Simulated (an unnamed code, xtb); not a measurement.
# Isomers of C2O2S in order of energy

3 gas-phase structures of C2O2S, found in a search over its isomers (lower ones may exist). Each was relaxed with GFN2-xTB; where two conformers were screened, the lower at r2SCAN-D4/def2-SVP//GFN2-xTB is listed:

A. `O=C1OC1=S`, a singlet
B. `O=C1SC1=O`, a singlet
C. `O=C=C=S=O`, a singlet

Question: Estimate their order in r2SCAN-D4/def2-SVP//GFN2-xTB energy at these geometries, lowest first.

Answer: Calculated order at r2SCAN-D4/def2-SVP//GFN2-xTB: B (0.0), A (14.7), C (39.3) kcal/mol.

Energies above the lowest of each column, in kcal/mol; the last columns are at r2SCAN-D4/def2-SVP geometries:

| structure | GFN2-xTB | HF/STO-3G | r2SCAN-D4/def2-SVP//GFN2-xTB | r2SCAN-D4/def2-SVP | CCSD(T)/def2-TZVP |
| --- | --- | --- | --- | --- | --- |
| B | 0.0 | 0.0 | 0.0 | 0.0 | 0.0 |
| A | 18.3 | 7.5 | 14.7 | 15.3 | 12.1 |
| C | 24.8 | 109.2 | 39.3 | 37.8 | 25.1 |

Every level run on B puts it lowest or level with the lowest. Some further structures that were screened fall inside this span and aren't listed. Large T1 diagnostics make some coupled-cluster values less sure.

Programs: unnamed code, xtb 6.7.1.

Wall-clock times with 5 atoms in the input: unnamed code (15 runs), 0.14 to 62 s each. They ran on one thread of Arm Neoverse V2. The hosts were shared, and the unnamed code was a development build.
